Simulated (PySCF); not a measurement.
# Spin-orbit coupling and the first ionisation energy along the halogens

Two-component X2C-1e calculated with PySCF 2.14: MP2 on generalised Hartree-Fock spinors (GMP2), with spin-orbit coupling off and on (screened by Boettger's factors); no Breit or QED terms. Values in eV; the references (NIST) lie between the lowest levels. Elements whose determinants are no pure J levels are left out.

| element | configurations | spin-free | with spin-orbit | shift | reference |
| --- | --- | --- | --- | --- | --- |
| F (x2c-SVPall-2c, 1s2 frozen) | [He] 2s2 2p5 → [He] 2s2 2p4 | 16.946 | 16.943 | -0.003 | 17.423 |
| Cl (x2c-SVPall-2c, [Ne] frozen) | [Ne] 3s2 3p5 → [Ne] 3s2 3p4 | 12.330 | 12.322 | -0.007 | 12.968 |
| Br (x2c-SVPall-2c, [Ne] frozen) | [Ar] 3d10 4s2 4p5 → [Ar] 3d10 4s2 4p4 | 11.376 | 11.323 | -0.054 | 11.814 |
| I (x2c-SVPall-2c, [Ar] 3d10 frozen) | [Kr] 4d10 5s2 5p5 → [Kr] 4d10 5s2 5p4 | 10.110 | 9.945 | -0.165 | 10.451 |
| At (x2c-SVPall-2c, [Kr] 4d10 4f14 frozen) | [Xe] 4f14 5d10 6s2 6p5 → [Xe] 4f14 5d10 6s2 6p4 | 9.408 | 8.721 | -0.687 | 9.318 |

The largest shift is at At, -0.687 eV, where spin-orbit coupling lowers the species with fewer electrons by more than the one with more (starting occupations 6p1/2^2 6p3/2^3 and 6p1/2^2 6p3/2^2).

What remains against the references is mostly the basis and correlation beyond MP2.
